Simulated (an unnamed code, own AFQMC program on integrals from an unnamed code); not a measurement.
**Where AFQMC and coupled cluster stand for WC$_{2}$H$_{6}$SO, singlet**

```xyz
11

C    -0.5983   -0.8717    2.2685
O    -0.1417   -0.4440    1.0164
W    -0.2971    0.5677   -0.5069
C     0.5500    0.0012   -2.2765
S    -1.8114    2.0251   -0.7106
H    -1.2243   -0.1015    2.7447
H    -1.1862   -1.7951    2.1490
H     0.2696   -1.0815    2.9123
H     1.3415    0.7951   -2.0817
H     0.0716    0.2320   -3.2370
H     1.0472   -0.9805   -2.2899
```

Basis def2-SVP with its core potentials. Noble-gas cores (and the filled d shells of Ga–Kr and In–Xe) are frozen. The unnamed code and our own AFQMC program on the same integrals; the CISD trial comes from CCSD amplitudes, and released means the phaseless constraint is let go. Uncertainties: one standard error, sampling alone. No spin–orbit coupling. The metal's outer-core s and p shells are frozen, which shifts wave-function levels against functionals.

Determinant: RHF, the one that the program's search chose, which needn't be the lowest solution. The geometry is a PBE0/def2-SVP stationary point of this or a neighbouring charge and spin state.

No full CI on the walks' own integrals is used here. The released AFQMC energy serves as the reference, which it does only where one determinant dominates, the energy is flat over the last release times and near the phaseless one (40 meV or 2 meV an electron, half that with transition metals). On small molecules, where full CI could be run and the noise was under 10 meV, such values lay within 10 meV of it in 19 cases of 20, a flattering rate, since the rule was set on those same cases; what remains of the bias isn't in the error bar.

Cautions: no spin-orbit coupling; outer-core shells of the metal frozen; higher spins were not checked; restricted determinant unstable towards unrestricted (UHF 112 meV lower, ⟨S²⟩ 0.56); the released value is read at 0.80 1/Eh with a noise of 20 meV, more than in the cases checked, later times being too noisy (meV from the phaseless value at times in 1/Eh: -13 ± 11 at 0.24, -20 ± 14 at 0.48, 7 ± 20 at 0.80, 30 ± 33 at 1.20); released reference can be 30 meV off for metals.

- T1 diagnostic: 0.0299
- weight of the determinant in the CISD state: 0.707
- size of the correlated space: 32 electrons in 110 orbitals

Reference: AFQMC with the constraint released, correlation energy -23.530 ± 0.020 eV.

```
        level  E − E(reference) (meV)  share of correlation (%)
           HF          23530.2 ± 19.5                      0.00
          MP2           1962.2 ± 19.5                     91.66
         CCSD           1095.7 ± 19.5                     95.34
      CCSD(T)             92.2 ± 19.5                     99.61
ph-AFQMC/CISD             -7.5 ± 22.1                    100.03
```

Released energies are given only where the last usable release times agree within the noise; a slower fall can still hide under it.

Wall-clock times with 11 atoms in the input: CCSD(T)/def2-SVP in the unnamed code, 10 s on one NVIDIA H100 GPU, with one thread of AMD EPYC 7R13 (Zen 3). The hosts and some GPUs were shared with other jobs. The unnamed code was a development build.
